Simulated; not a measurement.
# A workflow on CH2F2 (difluoromethane)

Aim: a series of 8 runs (r2SCAN50/def2-SV(P), U-r2SCAN50/def2-SV(P)) of CH2F2 (difluoromethane). 

Program for the calculation: unnamed code.

### 1 The system as given

CH2F2 has 5 atoms, charge 0, and is taken as a singlet. SMILES: `FCF`. Geometry: relaxed at PBE0-D4/def2-TZVP.

Bond lengths: F1–C2 1.351 Å, C2–F3 1.351 Å, C2–H4 1.093 Å, C2–H5 1.094 Å. Angles: F1–C2–F3 108.6°, F1–C2–H4 108.8°, F1–C2–H5 108.8°, F3–C2–H4 108.8°, F3–C2–H5 108.8°, H4–C2–H5 113.0°.

### 2 A single-point energy at r2SCAN50/def2-SV(P) (run 1)

input.yaml reads:

```yaml
crystal:
  periodic: [false, false, false]
  atoms:
    - {symbol: F, position_ang: [-1.073300, 0.191200, 0.698300]}
    - {symbol: C, position_ang: [0.010100, -0.016900, -0.082300]}
    - {symbol: F, position_ang: [1.090500, -0.179200, 0.713200]}
    - {symbol: H, position_ang: [-0.142700, -0.932900, -0.659500]}
    - {symbol: H, position_ang: [0.165300, 0.864200, -0.711100]}
basis:
  gaussian:
    orbitals: def2-SV_P_.json
hamiltonian:
  xc: {name: r2SCAN50}
output:
  orbitals: {seedname: orbitals}
```

The basis set def2-SV(P) is read from a file made from the Basis Set Exchange's data (not shown).

The run is started by

```
$ dft run input.yaml --threads 1 --pin off --max-ram 2610MiB --events-out events.jsonl --progress --plain --runs-dir runs
```

The program printed:

```text
Warning: RAYON_NUM_THREADS=1 ignored (pool sized by the plan → 1); use --threads N
Functional definition: r2SCAN50
  name "r2SCAN50"
  parameter a = 0.5
  parameter k0 = 0.174
  parameter k1 = 0.065
  parameter a1 = 4.9479
  exchange = (1 - a)*r2scan_x(k0 = k0, k1 = k1, a1 = a1) + a*exact_x
  correlation = r2scan_c
470 factors; integrals over basis functions are off by at most 8.8e-4 eV
mean field evaluation 1: about -6492.4377 eV, gradient 2.4e1 eV
mean field evaluation 2: about -6492.6729 eV, gradient 2.1e1 eV
mean field evaluation 4: about -6493.3074 eV, gradient 3.3e-1 eV
mean field evaluation 8: about -6493.3104 eV, gradient 9.0e-3 eV
mean field -6493.31043364 eV, -238.6247571125 hartree, gradient 2.5e-5 eV, S^2 0.000000; 0 other end points of the search recorded, 0 dependent functions left out
reference -6493.31043633 eV, -238.6247572114 hartree; 13, 13 occupied and 33, 33 virtual orbitals, 470 factors
Total energy: -6493.31043633 eV, -238.6247572114 hartree
```

Wall time 1.9 s (1 thread of Arm Neoverse V1, shared host).

### 3 The energy at U-r2SCAN50/def2-SV(P) (fill excite 0 0, maximum overlap yes) (run 2)

input.yaml: that of step 2 with these lines changed.

```diff
@@ -11,5 +11,7 @@
     orbitals: def2-SV_P_.json
-hamiltonian:
-  xc: {name: r2SCAN50}
-output:
-  orbitals: {seedname: orbitals}
+    initial_orbitals: start.molden
+    maximum_overlap: true
+total_charge: 0
+magnetization: {spin_polarized: true, initial_magnetization: 0}
+hamiltonian: {xc: {name: r2SCAN50}}
+output: {orbitals: {seedname: orbitals}}
```

The basis set def2-SV(P) is read from a file made from the Basis Set Exchange's data (not shown).

The run is started by

```
$ dft run input.yaml --threads 1 --pin off --max-ram 2610MiB --events-out events.jsonl --progress --plain --runs-dir runs
```

The program printed:

```text
Warning: RAYON_NUM_THREADS=1 ignored (pool sized by the plan → 1); use --threads N
[... 8 set-up lines as earlier in the session ...]
these checks for a lower state are left out or cut short: stability, starts, cluster_reference, orbital_swaps, neighbouring_geometries, increment
470 factors; integrals over basis functions are off by at most 8.8e-4 eV
mean field evaluation 1: about -6481.7328 eV, gradient 1.3e1 eV
mean field evaluation 2: about -6482.0295 eV, gradient 1.2e1 eV
mean field evaluation 4: about -6482.4588 eV, gradient 8.5e-1 eV
mean field evaluation 8: about -6482.5110 eV, gradient 7.8e-2 eV
mean field evaluation 16: about -6482.5112 eV, gradient 8.6e-4 eV
a density is far from that of the atoms, so the factors are made again for it
506 factors; integrals over basis functions are off by at most 6.8e-4 eV
mean field evaluation 32: about -6482.5112 eV, gradient 3.1e-5 eV
mean field -6482.51121849 eV, -238.2278932755 hartree, gradient 8.8e-6 eV, S^2 1.011810; 0 other end points of the search recorded, 0 dependent functions left out
reference -6482.51122216 eV, -238.2278934106 hartree; 13, 13 occupied and 33, 33 virtual orbitals, 506 factors
Total energy: -6482.51122216 eV, -238.2278934106 hartree
Checks for a lower state left out: stability, starts, cluster_reference, orbital_swaps, neighbouring_geometries, increment
```

Run time: 3.9 s. Hardware: 1 thread of Arm Neoverse V1, shared host.

Runs 3 to 4 aren't shown in full; the table further down has their settings and results.

### 4 The doublet cation: a single-point energy at U-r2SCAN50/def2-SV(P) (fill hole 1, maximum overlap yes) (run 5)

input.yaml reads:

```yaml
crystal:
  periodic: [false, false, false]
  atoms:
    - symbol: F
      position_ang: [-1.073300, 0.191200, 0.698300]
    - symbol: C
      position_ang: [0.010100, -0.016900, -0.082300]
    - symbol: F
      position_ang: [1.090500, -0.179200, 0.713200]
    - symbol: H
      position_ang: [-0.142700, -0.932900, -0.659500]
    - symbol: H
      position_ang: [0.165300, 0.864200, -0.711100]
basis:
  gaussian:
    orbitals: def2-SV_P_.json
    initial_orbitals: start.molden
    maximum_overlap: true
hamiltonian:
  xc: {name: r2SCAN50}
magnetization:
  spin_polarized: true
  initial_magnetization: 1
total_charge: 1
```

The basis set def2-SV(P) is read from a file made from the Basis Set Exchange's data (not shown).

The run is started by

```
$ dft run input.yaml --threads 1 --pin off --max-ram 2610MiB --events-out events.jsonl --progress --plain --runs-dir runs
```

The program printed:

```text
Warning: RAYON_NUM_THREADS=1 ignored (pool sized by the plan → 1); use --threads N
[... 8 set-up lines as earlier in the session ...]
these checks for a lower state are left out or cut short: stability, starts, cluster_reference, orbital_swaps, neighbouring_geometries, increment
470 factors; integrals over basis functions are off by at most 8.8e-4 eV
mean field evaluation 1: about -5787.1834 eV, gradient 6.5e1 eV
mean field evaluation 2: about -5779.3326 eV, gradient 8.2e1 eV
mean field evaluation 4: about -5797.5604 eV, gradient 4.7e0 eV
mean field evaluation 8: about -5797.6049 eV, gradient 2.0e0 eV
mean field evaluation 16: about -5797.6921 eV, gradient 2.0e-3 eV
mean field evaluation 32: about -5797.6921 eV, gradient 1.2e-2 eV
mean field -5797.69211193 eV, -213.0612552967 hartree, gradient 1.6e-6 eV, S^2 0.753613; 0 other end points of the search recorded, 0 dependent functions left out
reference -5797.69211439 eV, -213.0612553869 hartree; 13, 12 occupied and 33, 34 virtual orbitals, 470 factors
Total energy: -5797.69211439 eV, -213.0612553869 hartree
Checks for a lower state left out: stability, starts, cluster_reference, orbital_swaps, neighbouring_geometries, increment
```

Run time: 11 s. Hardware: 1 thread of Arm Neoverse V1, shared host; peak memory 0.12 GiB.

Runs 6 to 7 aren't shown in full; the table further down has their settings and results.

### 5 The doublet cation: the energy at U-r2SCAN50/def2-SV(P) (run 8)

molecule.yaml reads:

```yaml
basis:
  gaussian:
    orbitals: def2-SV_P_.json
crystal:
  periodic: [false, false, false]
  atoms:
    - symbol: F
      position_ang: [-1.073300, 0.191200, 0.698300]
    - symbol: C
      position_ang: [0.010100, -0.016900, -0.082300]
    - symbol: F
      position_ang: [1.090500, -0.179200, 0.713200]
    - symbol: H
      position_ang: [-0.142700, -0.932900, -0.659500]
    - symbol: H
      position_ang: [0.165300, 0.864200, -0.711100]
magnetization:
  spin_polarized: true
  initial_magnetization: 1
hamiltonian:
  xc: {name: r2SCAN50}
total_charge: 1
```

The basis set def2-SV(P) is read from a file made from the Basis Set Exchange's data (not shown).

The run is started by

```
$ dft run molecule.yaml --threads 1 --pin off --max-ram 2610MiB --events-out events.jsonl --progress --plain --runs-dir runs
```

The program printed:

```text
Warning: RAYON_NUM_THREADS=1 ignored (pool sized by the plan → 1); use --threads N
[... 8 set-up lines as earlier in the session ...]
470 factors; integrals over basis functions are off by at most 8.8e-4 eV
mean field evaluation 1: about -6474.7967 eV, gradient 3.8e1 eV
mean field evaluation 2: about -6473.1624 eV, gradient 4.7e1 eV
mean field evaluation 4: about -6479.6576 eV, gradient 1.2e0 eV
mean field evaluation 8: about -6479.7053 eV, gradient 5.2e-2 eV
mean field evaluation 16: about -6479.7054 eV, gradient 8.5e-5 eV
mean field -6479.70538963 eV, -238.1247809669 hartree, gradient 3.1e-5 eV, S^2 0.758099; 2 other end points of the search recorded, 0 dependent functions left out
reference -6479.70539207 eV, -238.1247810566 hartree; 13, 12 occupied and 33, 34 virtual orbitals, 470 factors
Total energy: -6479.70539207 eV, -238.1247810566 hartree
```

Wall time 3.6 s (1 thread of Arm Neoverse V1, shared host); peak memory 0.12 GiB.

### 6 The series

| run | level | maximum overlap | fill | partner | energy (Eh) | wall time |
| --- | --- | --- | --- | --- | --- | --- |
| 1 | r2SCAN50/def2-SV(P) | – | – | base | -238.624757 | 1.9 s |
| 2 | U-r2SCAN50/def2-SV(P) (fill excite 0 0, maximum overlap yes) | yes | excite 0 0 | excited | -238.227893 | 3.9 s |
| 3 | U-r2SCAN50/def2-SV(P) | – | – | triplet | -238.237279 | 9 s |
| 4 | U-r2SCAN50/def2-SV(P) (fill excite 0 1, maximum overlap yes) | yes | excite 0 1 | excited | -238.174981 | 4.2 s |
| 5 | U-r2SCAN50/def2-SV(P) (fill hole 1, maximum overlap yes) | yes | hole 1 | core hole | -213.061255 | 11 s |
| 6 | U-r2SCAN50/def2-SV(P) (fill hole 2, maximum overlap yes) | yes | hole 2 | core hole | -227.659387 | 11 s |
| 7 | U-r2SCAN50/def2-SV(P) (fill hole 10, maximum overlap yes) | yes | hole 10 | valence hole | -238.057247 | 4.8 s |
| 8 | U-r2SCAN50/def2-SV(P) | – | – | cation | -238.124781 | 3.6 s |

### 7 Outcome

```
                                          quantity          value
               doublet cation, run 8: total energy  -238.12478 Eh
                       doublet cation, run 8: ⟨S²⟩          0.758
vertical ionisation energy (to the doublet cation)      13.605 eV
  vertical energy of the triplet above the singlet      10.544 eV
```

In words: Removing an electron at fixed nuclei costs 13.61 eV (314 kcal/mol). The negative HOMO energy of the first species, 11.83 eV, lies 1.77 eV below that difference. At this shape the triplet lies 10.54 eV (243 kcal/mol) above the singlet. Spin contamination: run 2 ⟨S²⟩ = 1.01, run 4 ⟨S²⟩ = 1.01. All runs together took 50 s, the longest 11 s.
